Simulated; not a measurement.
Born–Oppenheimer molecular dynamics of C2H7Al (10 atoms, charge 0, multiplicity 1). It starts at the highest image of a converged band. Of that band: Neighbouring images differ by up to 1.4 eV, so the band resolves the path poorly. A vibrational analysis at the climbing image gives one clearly imaginary mode, 1067i cm⁻¹: a first-order saddle point.

All numbers below come from RKS BLYP-D4/def2-SVPD.

```
ensemble                      : NVE (velocity Verlet)
time step                     : 0.5 fs
steps asked                   : 200
starting velocities drawn for : 100 K
seed                          : 2172
```

Frames 5 fs apart, positions in Å, forces in eV/Å.

Velocities at 25 fs (Å/ps):

```
Al 3.65 -0.84 16.03
C -4.96 1.23 -11.12
H 16.39 -8.47 -12.74
H -4.32 9.87 -14.90
H 6.51 1.12 -5.84
H -76.85 9.02 -134.69
C 2.43 0.42 -9.61
H -12.70 2.96 -11.55
H 13.16 -8.13 -2.66
H -9.69 -3.49 0.29
```

```xyz
10
Properties=species:S:1:pos:R:3:forces:R:3 time_fs=25 energy_less_start_eV=-1.773 T=1814
Al 0.691 -0.100 -0.717 0.42 -0.11 -0.17
C 0.787 -0.026 1.317 1.07 0.57 0.05
H 0.310 -0.860 1.830 -0.34 -0.86 -0.07
H 1.819 -0.021 1.710 0.19 0.00 0.10
H 0.283 0.835 1.830 0.14 0.07 -0.63
H 2.169 -0.444 -1.979 -1.61 0.39 1.35
C -1.311 0.125 -0.757 0.49 0.40 -0.66
H -1.619 -0.877 -0.432 -0.28 -0.35 0.21
H -1.370 0.793 0.132 -0.35 -0.09 -0.28
H -1.992 0.457 -1.569 0.27 -0.03 0.10
10
Properties=species:S:1:pos:R:3:forces:R:3 time_fs=30 energy_less_start_eV=-1.432 T=1484
Al 0.709 -0.105 -0.642 -1.10 -0.02 -3.32
C 0.776 -0.018 1.266 1.81 -0.94 1.59
H 0.360 -0.961 1.746 0.04 0.66 -0.44
H 1.821 0.024 1.648 0.01 -0.10 0.12
H 0.306 0.856 1.740 -0.44 0.17 -0.19
H 1.622 -0.355 -2.439 -0.55 0.23 2.25
C -1.294 0.127 -0.809 0.33 -0.94 0.36
H -1.697 -0.878 -0.470 0.24 0.39 -0.04
H -1.360 0.756 0.095 -0.58 0.27 0.04
H -2.008 0.452 -1.574 0.23 0.28 -0.39
10
Properties=species:S:1:pos:R:3:forces:R:3 time_fs=35 energy_less_start_eV=-1.223 T=1282
Al 0.718 -0.109 -0.596 -2.35 0.27 -4.78
C 0.800 -0.021 1.245 1.89 0.66 1.64
H 0.394 -0.972 1.594 -0.50 -0.23 0.44
H 1.833 0.050 1.623 0.08 -0.03 0.44
H 0.250 0.889 1.591 -0.04 -0.58 -0.06
H 0.957 -0.217 -2.396 1.08 -0.10 1.64
C -1.271 0.116 -0.854 -0.44 0.49 1.19
H -1.741 -0.828 -0.508 -0.10 -0.37 -0.02
H -1.478 0.764 0.046 -0.28 0.00 -0.32
H -1.952 0.497 -1.650 0.66 -0.12 -0.17
10
Properties=species:S:1:pos:R:3:forces:R:3 time_fs=40 energy_less_start_eV=-0.732 T=807
Al 0.706 -0.112 -0.588 -1.87 0.37 -0.91
C 0.859 -0.019 1.256 0.70 -0.68 0.99
H 0.343 -0.984 1.516 0.26 0.49 0.34
H 1.859 0.068 1.699 -0.11 0.02 0.50
H 0.172 0.822 1.440 0.10 0.07 0.47
H 0.543 -0.102 -2.045 2.00 -0.34 -2.53
C -1.258 0.111 -0.874 -1.59 0.38 1.86
H -1.793 -0.831 -0.565 0.08 0.02 -0.44
H -1.662 0.783 -0.062 0.04 0.04 -0.08
H -1.758 0.520 -1.778 0.39 -0.38 -0.20
10
Properties=species:S:1:pos:R:3:forces:R:3 time_fs=45 energy_less_start_eV=-1.260 T=1317
Al 0.678 -0.111 -0.593 -1.64 0.43 -1.18
C 0.934 -0.024 1.286 -0.03 -0.13 0.28
H 0.332 -0.927 1.530 0.37 -0.22 0.39
H 1.857 0.090 1.883 -0.35 0.03 0.05
H 0.134 0.751 1.388 0.66 0.24 0.51
H 0.590 -0.059 -2.154 2.00 -0.33 -0.80
C -1.274 0.115 -0.862 -1.25 0.23 0.31
H -1.834 -0.845 -0.710 0.09 0.03 -0.26
H -1.843 0.809 -0.195 0.10 0.04 -0.03
H -1.467 0.456 -1.927 0.05 -0.33 0.73
10
Properties=species:S:1:pos:R:3:forces:R:3 time_fs=50 energy_less_start_eV=-1.520 T=1569
Al 0.636 -0.106 -0.606 -0.25 0.30 -1.35
C 1.009 -0.034 1.322 -0.50 -0.10 0.08
H 0.399 -0.911 1.631 0.18 -0.30 0.08
H 1.793 0.119 2.080 0.34 -0.02 -0.40
H 0.224 0.743 1.452 0.17 0.40 0.26
H 1.062 -0.090 -2.482 0.32 -0.19 1.79
C -1.314 0.121 -0.843 0.02 -0.59 -0.90
H -1.854 -0.854 -0.911 0.05 0.01 0.31
H -1.994 0.842 -0.338 0.33 -0.03 -0.10
H -1.175 0.333 -1.935 -0.66 0.53 0.23
10
Properties=species:S:1:pos:R:3:forces:R:3 time_fs=55 energy_less_start_eV=-1.130 T=1193
Al 0.593 -0.099 -0.630 1.47 0.07 0.21
C 1.074 -0.044 1.361 -1.09 0.03 0.36
H 0.510 -0.952 1.747 0.10 0.44 -0.34
H 1.803 0.140 2.179 0.80 -0.19 -0.87
H 0.364 0.805 1.572 -0.13 -0.30 -0.13
H 1.618 -0.166 -2.398 -1.10 0.00 2.00
C -1.354 0.117 -0.840 0.76 -0.94 -1.46
H -1.865 -0.856 -1.045 -0.05 0.11 0.49
H -2.076 0.873 -0.496 0.26 0.07 0.20
H -1.030 0.320 -1.893 -1.01 0.71 -0.46
10
Properties=species:S:1:pos:R:3:forces:R:3 time_fs=60 energy_less_start_eV=-1.549 T=1597
Al 0.562 -0.091 -0.653 2.31 -0.07 1.74
C 1.120 -0.052 1.404 -0.40 0.88 -0.81
H 0.625 -0.937 1.810 -0.50 -0.47 0.26
H 1.989 0.121 2.081 0.40 -0.21 -0.91
H 0.471 0.816 1.676 -0.30 -0.18 0.10
H 1.930 -0.243 -1.864 -1.65 0.13 0.83
C -1.380 0.098 -0.868 0.83 0.69 -2.22
H -1.895 -0.850 -1.076 -0.28 -0.23 0.16
H -2.090 0.908 -0.603 0.28 -0.28 0.72
H -1.115 0.452 -1.931 -0.69 -0.27 0.14
10
Properties=species:S:1:pos:R:3:forces:R:3 time_fs=65 energy_less_start_eV=-1.599 T=1647
Al 0.549 -0.083 -0.659 -0.33 0.09 4.05
C 1.155 -0.048 1.434 -0.91 -0.41 -0.86
H 0.668 -0.969 1.902 0.55 0.58 -0.19
H 2.240 0.052 1.774 -1.05 -0.09 -0.48
H 0.522 0.788 1.807 0.30 0.10 0.39
H 1.922 -0.299 -1.180 1.15 -0.25 -1.90
C -1.391 0.088 -0.937 -0.09 0.40 -1.85
H -1.970 -0.866 -1.059 0.25 0.41 0.18
H -2.044 0.889 -0.538 0.26 -0.30 1.01
H -1.362 0.538 -1.969 -0.12 -0.52 -0.34
10
Properties=species:S:1:pos:R:3:forces:R:3 time_fs=70 energy_less_start_eV=-1.640 T=1685
Al 0.536 -0.075 -0.633 0.58 -0.33 2.98
C 1.172 -0.046 1.445 -1.50 0.84 -1.32
H 0.803 -0.928 1.972 0.10 -0.78 0.18
H 2.288 -0.032 1.365 -0.55 0.27 0.48
H 0.646 0.774 2.012 0.89 -0.02 -0.13
H 2.076 -0.401 -0.860 -0.03 -0.06 -1.68
C -1.403 0.091 -1.042 -0.55 1.20 -0.29
H -2.004 -0.830 -1.000 0.18 -0.48 0.12
H -1.918 0.785 -0.282 0.75 -0.59 -0.66
H -1.646 0.513 -2.054 0.14 -0.05 0.32
10
Properties=species:S:1:pos:R:3:forces:R:3 time_fs=75 energy_less_start_eV=-1.384 T=1438
Al 0.528 -0.070 -0.580 1.22 -0.73 1.10
C 1.160 -0.035 1.433 -0.90 -0.51 -0.13
H 0.985 -0.988 2.040 0.08 0.49 -0.79
H 2.204 -0.062 1.055 0.09 0.24 0.78
H 0.953 0.762 2.194 0.21 0.02 -0.58
H 2.257 -0.519 -0.940 -1.56 0.35 -0.80
C -1.424 0.109 -1.153 0.32 -1.27 1.42
H -1.973 -0.861 -0.926 0.70 0.13 -0.43
H -1.653 0.580 -0.150 -0.44 0.76 -0.95
H -1.899 0.479 -2.082 0.27 0.53 0.37
10
Properties=species:S:1:pos:R:3:forces:R:3 time_fs=80 energy_less_start_eV=-1.217 T=1276
Al 0.529 -0.071 -0.518 0.51 -0.47 -0.85
C 1.133 -0.028 1.417 0.99 0.51 -0.07
H 1.169 -0.990 1.962 -0.44 -0.31 -0.12
H 2.134 -0.040 0.919 0.29 0.01 0.42
H 1.300 0.743 2.234 -0.86 -0.19 -0.82
H 2.086 -0.559 -1.211 -1.44 0.40 0.09
C -1.438 0.108 -1.238 1.73 -0.82 1.67
H -1.809 -0.894 -0.941 -0.14 -0.38 -0.50
H -1.483 0.535 -0.215 -1.21 1.05 -0.06
H -2.084 0.551 -2.021 0.57 0.18 0.24
```

Of the whole run (100 fs, mean temperature of the second half 1459 K): The conserved energy stayed within 0.2 meV per atom of its start (net change -0.1 meV per atom), so the integration is sound. The kinetic energy rose, since the run started high on the potential surface and went downhill. A run of 0.1 ps of so small a system gives no equilibrium averages. The orbitals stay closed-shell, which can raise the energy where a bond breaks towards radicals; this wasn't checked here.

Run time: 3.4 min on 4 threads of Arm Neoverse V2, on a shared host, peak memory 0.14 GiB.
